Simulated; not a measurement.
Input:

Input:
```yaml
crystal:
  periodic: [false, false, false]
  atoms:
    - {symbol: C, position_ang: [0.00598162, -0.74638564, -0.79142779]}
    - {symbol: S, position_ang: [-0.00405660, 0.00755066, 0.86715118]}
    - {symbol: C, position_ang: [0.00148343, 0.73249072, -0.80432606]}
    - {symbol: H, position_ang: [-0.90354333, -1.26373096, -1.06830194]}
    - {symbol: H, position_ang: [0.92121449, -1.25810671, -1.05981456]}
    - {symbol: H, position_ang: [0.91360094, 1.24501043, -1.08164591]}
    - {symbol: H, position_ang: [-0.91115687, 1.23938617, -1.09013329]}
basis:
  gaussian:
    orbitals: def2-TZVP
hamiltonian:
  xc: {name: PBE}
relax: {f_tol: 0.003, max_steps: 100}
```

Problem. Which total energy does the run end on?

Solution. -476.54794 Eh (PBE/def2-TZVP). The basis has 123 functions.
